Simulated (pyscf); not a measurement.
Structures and frequencies: ωB97X-D3(BJ)/def2-SVP in PySCF.

Q: For H₃C–O–SiH₃ (SMILES CO[SiH3]) + H₂O (SMILES O) -> H₃C–OH (SMILES CO) + HO–SiH₃ (SMILES O[SiH3]), a four-centre exchange (singlet surface; O–Si, H–O broken, H–O, O–Si formed), PBE/def2-TZVP gives ΔE‡ = 18.2 kcal/mol and ΔE = -0.3 kcal/mol (zero: the separated reactants). In which direction and how far do r²SCAN/def2-TZVP, PBE0-D3(BJ)/def2-TZVP, ωB97M-D3(BJ)/def2-TZVP move these?

A: r²SCAN: ΔE‡ = 19.6 kcal/mol, ΔE = +0.1 kcal/mol; PBE0-D3(BJ): ΔE‡ = 19.9 kcal/mol, ΔE = +0.3 kcal/mol; ωB97M-D3(BJ): ΔE‡ = 22.0 kcal/mol, ΔE = +0.3 kcal/mol. PBE's barrier lies under all of them, by 1.3 to 3.7 kcal/mol. Its reaction energy lies under all of them, by 0.4 to 0.6 kcal/mol. On the reactant side the descent ends in a complex, 4.7 kcal/mol under the separated species and 27.1 kcal/mol under the saddle at ωB97X-D3(BJ)/def2-TZVP. On the product side the descent ends in a complex, 5.2 kcal/mol under the separated species and 26.8 kcal/mol under the saddle at ωB97X-D3(BJ)/def2-TZVP. H₃C–O–SiH₃ lies 23.7 kcal/mol over its isomer H₃C–SiH₂–OH (electronic energy, ωB97M-D3(BJ)/def2-TZVP). One saddle was located; it need not be the lowest between these sides.
